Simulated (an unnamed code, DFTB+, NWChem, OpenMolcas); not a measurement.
Abstraction of H: C2H2 + C2H3O2 → C2H + C2H4O2

Species: C2H2 (acetylene) `C#C`, singlet; C2H3O2 `CC([O])=O`, doublet; C2H `[C]#C`, doublet; C2H4O2 (acetic acid) `CC(=O)O`, singlet. A radical takes H: the energy is the difference in strength between the C–H bond broken and the O–H bond made.

Shapes, held fixed at every level: PBE0-D4/def2-TZVP. Flexible molecules stand in one conformer, not always the lowest. Programs: unnamed code, DFTB+ 25.1, NWChem 7.3.0, OpenMolcas 26.06. A level may come from different programs for different species; with the same settings they agree closely. Electronic energies: no zero-point or thermal term.

| level | kind | ΔE (kJ/mol) |
| --- | --- | --- |
| DFTB2 | semi-empirical | +119.4 |
| HF/STO-3G | Hartree–Fock | +142.8 |
| HF/3-21G | Hartree–Fock | +73.5 |
| HF/def2-SVP | Hartree–Fock | +37.5 |
| B3LYP/6-31G* (Cartesian functions) | global hybrid | +133.7 |
| PBE0/def2-SVP | global hybrid | +105.2 |

PBE0/def2-SVP gives ΔE = +105.2 kJ/mol; the levels span +37.5 to +142.8. The median of the levels is +112.3. No measured value is set beside it here. Spin contamination: C2H3O2 (⟨S²⟩ up to 1.06), C2H (⟨S²⟩ up to 1.27). Open shells run unrestricted. Rows in sets without polarisation functions are far from converged.

The unnamed code was a development build.
